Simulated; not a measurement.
# How the enthalpy of formation of 6H SiC moves with the method

No measured value is used here. The values are static-lattice energies at 0 K against diamond-structure silicon and graphite.

```json
[
 {"level (code)": "LDA", "value (eV/atom)": "-0.286"},
 {"level (code)": "PBE", "value (eV/atom)": "…"},
 {"level (code)": "PBEsol", "value (eV/atom)": "-0.263"},
 {"level (code)": "revPBE", "value (eV/atom)": "…"},
 {"level (code)": "RPBE", "value (eV/atom)": "-0.161"},
 {"level (code)": "PBE-D4", "value (eV/atom)": "-0.287"},
 {"level (code)": "rVV10", "value (eV/atom)": "…"},
 {"level (code)": "r²SCAN", "value (eV/atom)": "…"},
 {"level (code)": "r²SCAN-D4", "value (eV/atom)": "-0.326"},
 {"level (code)": "r²SCAN+rVV10", "value (eV/atom)": "-0.324"},
 {"level (code)": "HSE06", "value (eV/atom)": "-0.279"},
 {"level (code)": "PBE0", "value (eV/atom)": "-0.284"}
]
```

Question: What belongs in the gaps?

Answer: 
- PBE, value (eV/atom): -0.204
- revPBE, value (eV/atom): -0.171
- rVV10, value (eV/atom): -0.190
- r²SCAN, value (eV/atom): -0.300

revPBE, RPBE, PBE-D4, rVV10, r²SCAN-D4, r²SCAN+rVV10, HSE06, PBE0: the relaxation kept the start's symmetry, which is that of the real 6H polytype. Each level is taken at its own relaxed cell. Cutoffs and k meshes differ between the levels. The program's density-functional and Hartree–Fock values are scalar-relativistic unless marked +SOC, with PAW data made under PBE.

Some levels started from the published cell of moissanite-6H, others from a generated cell of the same polytype; both have space group P6₃mc.
